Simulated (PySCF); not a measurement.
PySCF input (TPSS/def2-TZVPD):

```python
from pyscf import gto, scf, dft

mol = gto.M(
    atom='''
    C    -0.54485347   -0.18957903   -0.22701755
    S    -0.40849046   -0.11078193    1.39034889
    S     0.61281051    0.18187407   -1.30521731
    ''',
    basis='def2-tzvpd',
    charge=0,
    spin=2,
    verbose=4,
)

mf = dft.UKS(mol, xc='tpss').density_fit(auxbasis='def2-universal-jkfit')
mf.grids.level = 3
mf.conv_tol = 1e-9
mf.max_cycle = 100
mf.max_memory = 1500
mf.kernel()
if not mf.converged:
    mf = mf.newton()
    mf.kernel(mf.make_rdm1())
for _ in range(2):
    mo, _, stable, _ = mf.stability(return_status=True)
    if stable:
        break
    mf.kernel(mf.make_rdm1(mo, mf.mo_occ))
mf.analyze()
```

End of the output:

```
Extra cycle  E= -834.493835571011  delta_E= -4.55e-12  |g|= 5.64e-06  |ddm|= 1.07e-05
converged SCF energy = -834.493835571011  <S^2> = 2.0076025  2S+1 = 3.0050641
uhf_internal: lowest eigs of H = [0.04556863 0.13668508 0.19082625]
<class 'pyscf.df.df_jk.DFUKS'> wavefunction is stable in the internal stability analysis
**** SCF Summaries ****
Total Energy =                        -834.493835571011459
Nuclear Repulsion Energy =             109.279595815382436
One-electron Energy =                -1367.805353601721208
Two-electron Energy =                  424.031922215327313
Two-electron Coulomb Energy =          480.817125522860408
DFT Exchange-Correlation Energy =      -56.785203307533088
HOMO-LUMO gap [eV] =                    -0.318882097683628
**** MO energy ****
                             alpha | beta                alpha | beta
MO #1   energy= -88.4063932677937  | -88.4020845211468  occ= 1 | 1
MO #2   energy= -88.406389139039   | -88.4020803396948  occ= 1 | 1
MO #3   energy= -10.0834201086223  | -10.0739731079044  occ= 1 | 1
MO #4   energy= -7.78507692941726  | -7.78143596407385  occ= 1 | 1
MO #5   energy= -7.78507171477939  | -7.78143131806285  occ= 1 | 1
MO #6   energy= -5.76595120307325  | -5.75946489177637  occ= 1 | 1
MO #7   energy= -5.76594949358283  | -5.75945783500779  occ= 1 | 1
MO #8   energy= -5.7626462686302   | -5.75541864406428  occ= 1 | 1
MO #9   energy= -5.76264027882824  | -5.75541533229168  occ= 1 | 1
MO #10  energy= -5.75758875924838  | -5.75507674428355  occ= 1 | 1
MO #11  energy= -5.75758500595037  | -5.75507421488869  occ= 1 | 1
MO #12  energy= -0.804810703333942 | -0.785259154422956 occ= 1 | 1
MO #13  energy= -0.700368890499558 | -0.675738774780676 occ= 1 | 1
MO #14  energy= -0.493688544203831 | -0.464270181689638 occ= 1 | 1
MO #15  energy= -0.390887493815136 | -0.374902302104104 occ= 1 | 1
MO #16  energy= -0.374599628053417 | -0.341251597062788 occ= 1 | 1
MO #17  energy= -0.350757797373721 | -0.31963470434718  occ= 1 | 1
MO #18  energy= -0.26887016880862  | -0.248181773216231 occ= 1 | 1
MO #19  energy= -0.257028228448814 | -0.208817516339977 occ= 1 | 0
MO #20  energy= -0.19709881529883  | -0.125516937929177 occ= 1 | 0
MO #21  energy= -0.116635587478992 | -0.102461830708688 occ= 0 | 0
MO #22  energy= -0.00874759192712861 | 0.00418184156528636 occ= 0 | 0
MO #23  energy= 0.00869875466666751 | 0.0166949493368051 occ= 0 | 0
MO #24  energy= 0.0112267207710883 | 0.0180887417975655 occ= 0 | 0
MO #25  energy= 0.0238976545545651 | 0.0346637600352336 occ= 0 | 0
MO #26  energy= 0.0318024763578113 | 0.0351128553755291 occ= 0 | 0
MO #27  energy= 0.0411424194400548 | 0.0511706883711597 occ= 0 | 0
MO #28  energy= 0.0553559227904459 | 0.0580642990395799 occ= 0 | 0
MO #29  energy= 0.0679552416406027 | 0.0796918307038404 occ= 0 | 0
MO #30  energy= 0.0884668871910455 | 0.0989056377338752 occ= 0 | 0
MO #31  energy= 0.0902754993992696 | 0.102839237804854  occ= 0 | 0
MO #32  energy= 0.100869593590021  | 0.112275863885612  occ= 0 | 0
MO #33  energy= 0.106169391526953  | 0.116331141042024  occ= 0 | 0
MO #34  energy= 0.124452060567552  | 0.137503063125227  occ= 0 | 0
MO #35  energy= 0.140954234825459  | 0.151859902769242  occ= 0 | 0
MO #36  energy= 0.148524719977037  | 0.164787468181649  occ= 0 | 0
MO #37  energy= 0.165193986242151  | 0.180211442387353  occ= 0 | 0
MO #38  energy= 0.175284913255832  | 0.180279425171418  occ= 0 | 0
MO #39  energy= 0.182509292557119  | 0.197159111199026  occ= 0 | 0
MO #40  energy= 0.202648768780276  | 0.209834098157418  occ= 0 | 0
MO #41  energy= 0.246839158029406  | 0.258737311683875  occ= 0 | 0
MO #42  energy= 0.253298720544221  | 0.264835702196306  occ= 0 | 0
MO #43  energy= 0.263311446855554  | 0.277138798056523  occ= 0 | 0
MO #44  energy= 0.269016820739542  | 0.279388090747662  occ= 0 | 0
MO #45  energy= 0.304159688505324  | 0.311588163576074  occ= 0 | 0
MO #46  energy= 0.309786283247357  | 0.31402719873957   occ= 0 | 0
MO #47  energy= 0.311729706816331  | 0.323209749394248  occ= 0 | 0
MO #48  energy= 0.330622301600772  | 0.334887011749679  occ= 0 | 0
MO #49  energy= 0.331415943777896  | 0.350105662967925  occ= 0 | 0
MO #50  energy= 0.34556595981979   | 0.360454661674     occ= 0 | 0
MO #51  energy= 0.397030094836376  | 0.417725599569196  occ= 0 | 0
MO #52  energy= 0.41114075924343   | 0.426822275084299  occ= 0 | 0
MO #53  energy= 0.416459535280754  | 0.435737808781037  occ= 0 | 0
MO #54  energy= 0.420142283260362  | 0.441078676691097  occ= 0 | 0
MO #55  energy= 0.427699322992338  | 0.458957073123711  occ= 0 | 0
MO #56  energy= 0.432860733355636  | 0.462985835745997  occ= 0 | 0
MO #57  energy= 0.45368783938501   | 0.474743031518659  occ= 0 | 0
MO #58  energy= 0.475712167076098  | 0.487984198121999  occ= 0 | 0
MO #59  energy= 0.482349469524344  | 0.501004657307634  occ= 0 | 0
MO #60  energy= 0.547902445142349  | 0.562210026331812  occ= 0 | 0
MO #61  energy= 0.550997191719516  | 0.568382345592597  occ= 0 | 0
MO #62  energy= 0.561500749551021  | 0.571262684158691  occ= 0 | 0
MO #63  energy= 0.56547435727855   | 0.574009649567986  occ= 0 | 0
MO #64  energy= 0.617868608219422  | 0.636175641342598  occ= 0 | 0
MO #65  energy= 0.628550096237347  | 0.647810550198785  occ= 0 | 0
MO #66  energy= 0.672489738139866  | 0.697679247597282  occ= 0 | 0
MO #67  energy= 0.738315296391036  | 0.757550167115031  occ= 0 | 0
MO #68  energy= 0.863644992338592  | 0.888877547717669  occ= 0 | 0
MO #69  energy= 0.924710743472026  | 0.948300697199233  occ= 0 | 0
MO #70  energy= 1.02580870156009   | 1.03789153569729   occ= 0 | 0
MO #71  energy= 1.07223092930859   | 1.08781773669504   occ= 0 | 0
MO #72  energy= 1.0761608113531    | 1.09105739689609   occ= 0 | 0
MO #73  energy= 1.0828177404247    | 1.10930466421724   occ= 0 | 0
MO #74  energy= 1.14981703250395   | 1.17634873320143   occ= 0 | 0
MO #75  energy= 1.47302343777115   | 1.50232512663273   occ= 0 | 0
MO #76  energy= 1.49635161061696   | 1.51282091288607   occ= 0 | 0
MO #77  energy= 1.4979725464773    | 1.52231512359816   occ= 0 | 0
MO #78  energy= 1.50737058594507   | 1.53145987737505   occ= 0 | 0
MO #79  energy= 1.51553656230111   | 1.5360270531935    occ= 0 | 0
MO #80  energy= 1.51886994872714   | 1.53853214995635   occ= 0 | 0
MO #81  energy= 1.52035899923074   | 1.54057980974918   occ= 0 | 0
MO #82  energy= 1.5222635843245    | 1.54758990648613   occ= 0 | 0
MO #83  energy= 1.53069084457077   | 1.55237848492082   occ= 0 | 0
MO #84  energy= 1.5387539591849    | 1.56736325112315   occ= 0 | 0
MO #85  energy= 1.54999936102512   | 1.57504245140518   occ= 0 | 0
MO #86  energy= 1.55535133620277   | 1.57756100281134   occ= 0 | 0
MO #87  energy= 1.5861030222577    | 1.61705856850119   occ= 0 | 0
MO #88  energy= 1.58828893091241   | 1.62125128672553   occ= 0 | 0
MO #89  energy= 1.59100713582916   | 1.6262145702193    occ= 0 | 0
MO #90  energy= 1.60866190393755   | 1.64073359054845   occ= 0 | 0
MO #91  energy= 1.64911141678946   | 1.67550140224547   occ= 0 | 0
MO #92  energy= 1.65581234699081   | 1.67996890118184   occ= 0 | 0
MO #93  energy= 1.65810656146031   | 1.68402940192692   occ= 0 | 0
MO #94  energy= 1.71053650681261   | 1.73364237939864   occ= 0 | 0
MO #95  energy= 1.77963456358267   | 1.80021280097841   occ= 0 | 0
MO #96  energy= 1.85313590960341   | 1.86909933397213   occ= 0 | 0
MO #97  energy= 1.89080979725623   | 1.91238540589803   occ= 0 | 0
MO #98  energy= 1.89839782734859   | 1.9187251857661    occ= 0 | 0
MO #99  energy= 1.90395406187971   | 1.9255527643352    occ= 0 | 0
MO #100 energy= 1.90504076281963   | 1.93259769137039   occ= 0 | 0
MO #101 energy= 2.0335577566046    | 2.06534336927061   occ= 0 | 0
MO #102 energy= 2.11968992564778   | 2.14777587860881   occ= 0 | 0
MO #103 energy= 2.15299771880801   | 2.169269387758     occ= 0 | 0
MO #104 energy= 2.16915958918404   | 2.19086691741043   occ= 0 | 0
[...]
```

This is an excited triplet: at this geometry the singlet lies 1.06 eV lower at RI-MP2/CBS(aug-cc-pV(T+d)Z,aug-cc-pV(Q+d)Z)+[CCSD(T)-MP2]/aug-cc-pV(T+d)Z.
